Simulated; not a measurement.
## Bulk modulus of Al₂CdS₄ (I-4, No. 82) at several levels of theory

No measured value is used here.

### Question
Put these levels in order of the bulk modulus that they give for Al₂CdS₄ (I-4, No. 82), smallest first: BLYP, PBEsol, r²SCAN.

### Answer
BLYP (37.0 GPa), PBEsol (40.7 GPa), r²SCAN (43.9 GPa)

Unless a cell is named, each level is at its own relaxed cell (BLYP 24.60, PBEsol 22.11, r²SCAN 22.75 Å³/atom).

Each level is taken at its own relaxed cell. Cutoffs differ between the levels. The program's density-functional and Hartree–Fock values are scalar-relativistic unless marked +SOC, with PAW data made under PBE.
